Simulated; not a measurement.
The pair A = CH4O (SMILES CO) (first 6 atoms), B = CH4O (SMILES CO); geometry from B3LYP-D3(BJ)/def2-TZVP.
(charge 0, multiplicity 1):
```xyz
12

C      0.6797     0.1544    -0.0606
O     -0.5137     0.2117     0.7240
H      1.0178    -0.8747    -0.2069
H      1.4433     0.6947     0.4946
H      0.5400     0.6363    -1.0319
H     -1.2129    -0.2705     0.2708
C      0.4891     0.1779     4.1591
O      0.3879    -0.8580     3.2013
H      1.0877     1.0234     3.7975
H      0.9830    -0.2352     5.0391
H     -0.4929     0.5586     4.4653
H     -0.0373    -0.5000     2.4055
```

Correlated levels freeze the cores. MP2 and its Hartree–Fock in aug-cc-pVTZ are density fitted.

The values were computed with an electronic-structure code. Values without a source in brackets are computed.

The counterpoise-corrected interaction energy is E(AB) − E(A in the pair's basis) − E(B in the pair's basis). Total energies (hartree):

```
level                          AB  A in the pair's basis  B in the pair's basis
-------------------  ------------  ---------------------  ---------------------
HF/aug-cc-pVDZ       -230.1284587           -115.0617326           -115.0613271
MP2/aug-cc-pVDZ      -230.8535013           -115.4229055           -115.4223334
HF/aug-cc-pVTZ       -230.1888439           -115.0918645           -115.0916304
MP2/aug-cc-pVTZ      -231.0674691           -115.5294121           -115.5291563
CCSD(T)/aug-cc-pVDZ  -230.9210331           -115.4567527           -115.4561641
```

Problem. Work out the counterpoise-corrected interaction energy at the basis-set limit: extrapolate the MP2 correlation part as X⁻³, take Hartree–Fock from the larger set, and add the CCSD(T) − MP2 difference of aug-cc-pVDZ.

Solution. 
1. Differences (1 hartree = 627.509 kcal/mol): HF/aug-cc-pVDZ -3.388; MP2/aug-cc-pVDZ -5.185; HF/aug-cc-pVTZ -3.357; MP2/aug-cc-pVTZ -5.585; CCSD(T)/aug-cc-pVDZ -5.093.
2. Correlation parts, MP2 less HF: -1.797 in aug-cc-pVDZ (X = 2), -2.229 in aug-cc-pVTZ (X = 3).
3. Limit (3³·(-2.229) − 2³·(-1.797))/(3³ − 2³) = -2.411; with HF/aug-cc-pVTZ it gives -5.767.
4. CCSD(T) less MP2 in aug-cc-pVDZ: 0.092.
Result: -5.68 kcal/mol, against -5.18 at MP2/aug-cc-pVDZ. It is an estimate of this method's limit, not of the exact value.
